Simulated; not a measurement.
Input file:

```yaml
crystal:
  periodic: [false, false, false]
  atoms:
    - {symbol: Si, position_ang: [0.000000, 0.000000, 0.000000]}
    - {symbol: N, position_ang: [0.000000, 0.000000, 5.092000]}
basis:
  gaussian: {orbitals: 6-31G, fitting: {mean_field: def2-universal-jkfit}, point_charges: [{charge: -0.50, position_ang: [2.681, 0.741, -0.624]}]}
magnetization: {spin_polarized: false, initial_magnetization: 3}
correlation: {active_space: {window: {electrons: 3, orbitals: 4}, fixed_orbitals: true}}
```

```sh
$ dft run in.yaml --threads 1 --pin off --events-out ev --progress --plain --max-ram 2393MiB
```

The program prints:

```
205 factors; integrals over basis functions are off by at most 5.9e-4 eV
mean field evaluation 1: about -9331.3672 eV, gradient 1.9e1 eV
mean field evaluation 2: about -9282.6720 eV, gradient 5.6e1 eV
mean field evaluation 4: about -9331.5372 eV, gradient 2.0e1 eV
mean field evaluation 8: about -9335.2985 eV, gradient 9.4e0 eV
mean field evaluation 16: about -9335.8205 eV, gradient 2.5e-3 eV
mean field evaluation 32: about -9335.8185 eV, gradient 6.8e-2 eV
mean field evaluation 64: about -9335.3803 eV, gradient 1.7e-1 eV
mean field evaluation 96: about -9335.8054 eV, gradient 5.0e-1 eV
mean field evaluation 128: about -9338.0131 eV, gradient 1.1e0 eV
mean field -9338.01589481 eV, -343.1657545997 hartree, gradient 2.4e-6 eV, S^2 3.750000; 19 other end points of the search recorded, 0 dependent functions left out
reference -9338.01589481 eV, -343.1657545997 hartree; 12, 9 occupied and 10, 13 virtual orbitals, 205 factors
state -9338.01589481 eV, -343.1657545997 hartree
Total energy: -9338.01589481 eV, -343.1657545997 hartree
```

Natural occupations: 1.0000 1.0000 1.0000 0.0000.

Ran on 1 thread of Arm Neoverse V1, shared host: 0.66 s wall, 0.18 GiB peak host memory.
